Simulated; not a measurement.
Solid ammonia was calculated with PBE-D3(BJ) (PAW).

Settings: plane-wave cutoff 520 eV, 8×8×8 k mesh, Fermi–Dirac smearing 0.01 eV, scalar-relativistic PAW data made under PBE.

Shape and atoms are relaxed at each volume.

The direct gap at Γ against volume; x = 100 ln(V/7.805 Å³). One gap is withheld.

```tsv
V (Å³/atom)	x	gap (eV)
7.493	-4.08	4.579
7.649	-2.02	4.528
7.805	0.00	4.484
7.961	1.98	4.441
8.117	3.92	?
```

Q: Fit a straight line to the rows shown, give the volume deformation potential and predict the withheld gap.

A: Means of the 4 rows: x̄ = -1.030, ȳ = 4.5080 eV. Σ(x − x̄)(y − ȳ) = -0.4627 and Σ(x − x̄)² = 20.404, so the slope is -0.0227 eV per unit of x, and dE_g/d ln V = -2.3 eV. At x = 3.92: 4.5080 + (-0.0227) × (3.92 − (-1.030)) = 4.396 eV. The run gives 4.402 eV, 0.006 eV above the line, as the curve bends the same way over all rows.

Note: the bulk modulus comes from volumes at which shape and atoms were relaxed.

The program is a quantum-chemistry and plane-wave code.
